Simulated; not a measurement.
A nudged elastic band was laid between two geometries of CH4BN (7 atoms, charge 0, multiplicity 1).

These are results of RKS BLYP-D4/def2-SVP, not measurements.

- movable images: 7
- climbing image: yes
- spring: 5.0 eV/Å²
- optimiser: quadratic models (default)
- start path: through a guess of the saddle point
- force threshold: 0.05 eV/Å
- iteration limit: 60
- end points: relaxed

Initial state:

```xyz
7
Properties=species:S:1:pos:R:3
B -0.889 0.344 -0.625
C 0.349 0.073 0.310
N 0.885 -1.111 0.306
H -1.301 -0.552 -1.326
H -1.421 1.435 -0.642
H 0.749 0.890 0.961
H 1.689 -1.146 0.970
```

Final state:

```xyz
7
Properties=species:S:1:pos:R:3
B -0.889 0.344 -0.626
C 0.347 0.072 0.312
N 0.894 -1.107 0.297
H -1.432 1.429 -0.628
H -1.288 -0.546 -1.342
H 0.735 0.884 0.976
H 1.693 -1.144 0.965
```

**Question.** What changes between the two ends?

**Answer.** No bond is made or broken. The dihedral H5–B1–C2–N3 goes from 180 to -1°. The two ends are copies of one structure, up to a mirror image or an exchange of like atoms.

**Question.** What energy profile does the band end with?

**Answer.** The run converged. The highest image is number 4 of 0 to 8, 1.4 kcal/mol above the ends, which have the same energy within 2 meV. A vibrational analysis at the climbing image gives one clearly imaginary mode, 199i cm⁻¹: a first-order saddle point.

```tsv
image	path coordinate (Å)	energy (kcal/mol)	dihedral H5–B1–C2–N3 (°)
0	0.00	0.0	180
1	0.45	0.1	-156
2	0.90	0.3	-132
3	1.34	1.0	-110
4	1.79	1.4	-88
5	2.23	1.0	-68
6	2.68	0.4	-46
7	3.12	0.1	-24
8	3.56	0.0	-1
```

**Question.** What is the geometry of the highest image?

**Answer.** 
```xyz
7
Properties=species:S:1:pos:R:3
B -0.855 0.331 -0.617
C 0.225 0.038 0.486
N 1.121 -0.752 0.002
H -1.817 -0.397 -0.742
H -0.706 1.256 -1.388
H 0.227 0.443 1.530
H 1.867 -0.988 0.684
```

**Question.** What are the harmonic wavenumbers there?

**Answer.** 199i, 89, 536, 875, 881, 984, 1086, 1135, 1167, 1353, 1630, 2509, 2596, 2867, 3280 cm⁻¹.

The band took 13 iterations and about 110 core-seconds.

Time of the run: 110 s on 1 thread of Arm Neoverse V1, on a shared host, peak memory 0.11 GiB.
